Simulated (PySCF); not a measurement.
Job for PySCF: R-BP86/6-31G* on CHN (SMILES C#N), a point of a bond scan (R = 2.133 Å).

```python
from pyscf import gto, scf, dft, mp
from pyscf.data.elements import chemcore

mol = gto.M(
    atom='''
    C    -0.00000000   -0.00000000   -0.49688465
    N     0.00000000    0.00000000    0.64927711
    H     0.00000000    0.00000000   -2.63037909
    ''',
    basis='6-31g*',
    cart=True,
    charge=0, spin=0, verbose=3, max_memory=1800)
mf = dft.RKS(mol, xc='b88,p86')
mf.conv_tol = 1e-8
mf.max_cycle = 100
mf.kernel()
if not mf.converged:
    mf = mf.newton().run(mf.mo_coeff, mf.mo_occ)
```

What total energy does the run end on?

-93.2570 hartree.
